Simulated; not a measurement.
A CCSD(T) single point on C₂O₂.

```yaml
crystal:
  periodic: [false, false, false]
  atoms:
    - {symbol: O, position_ang: [-0.139722, -0.042168, 2.468609]}
    - {symbol: C, position_ang: [0.473261, 0.363837, 1.619393]}
    - {symbol: C, position_ang: [-0.447609, -0.398165, -1.633048]}
    - {symbol: O, position_ang: [0.169570, 0.016197, -2.475154]}
basis:
  gaussian: {orbitals: def2-SVP}
correlation: {method: ccsd_t}
```

```sh
$ dft run in.yaml --threads 2 --pin off --events-out ev --progress --plain --max-ram 4352MiB
```

The program prints (abridged):

```
Functional definition: HF
550 factors; integrals over basis functions are off by at most 5.2e-4 eV
mean field evaluation 1: about -6128.3286 eV, gradient 3.4e1 eV
mean field evaluation 2: about -6128.3375 eV, gradient 3.4e1 eV
mean field evaluation 4: about -6130.5083 eV, gradient 2.3e0 eV
mean field evaluation 8: about -6130.5242 eV, gradient 1.2e-4 eV
mean field -6130.52421505 eV, -225.2926094845 hartree, gradient 1.0e-6 eV, S^2 0.000000; 0 other end points of the search recorded, 0 dependent functions left out
4 core orbitals not correlated: weight in the atoms' cores, before any rotation towards them, 1.000 or more for the frozen orbitals, at most 0.000 for the correlated occupied ones
reference -6130.52421505 eV, -225.2926094845 hartree; 10, 10 occupied and 42, 42 virtual orbitals, 550 factors
second order -15.60334589 eV of doubles, -0.00000000 eV of singles
cycle   1  -15.24797409 eV  change    3.6e-1 eV  update   1.3e-1
cycle   2  -15.83206180 eV  change   -5.8e-1 eV  update   4.0e-2
cycle   3  -15.98957296 eV  change   -1.6e-1 eV  update   2.0e-2
cycle   4  -15.97476637 eV  change    1.5e-2 eV  update   3.3e-3
cycle   5  -15.97720413 eV  change   -2.4e-3 eV  update   1.1e-3
cycle   6  -15.97740921 eV  change   -2.1e-4 eV  update   2.1e-4
cycle   7  -15.97739723 eV  change    1.2e-5 eV  update   5.3e-5
cycle   8  -15.97738556 eV  change    1.2e-5 eV  update   2.1e-5
perturbative correction -0.58671083 eV, -0.0215612255 hartree
Total energy: -6147.08831145 eV, -225.9013287996 hartree
```

Run time 0.6 s (2 threads of an Arm Neoverse V1 on a shared host); peak host memory 0.12 GiB.

MP2 recovers 94.2 % of the CCSD(T) correlation energy and the triples give 3.5 %; T1 = 0.0195.
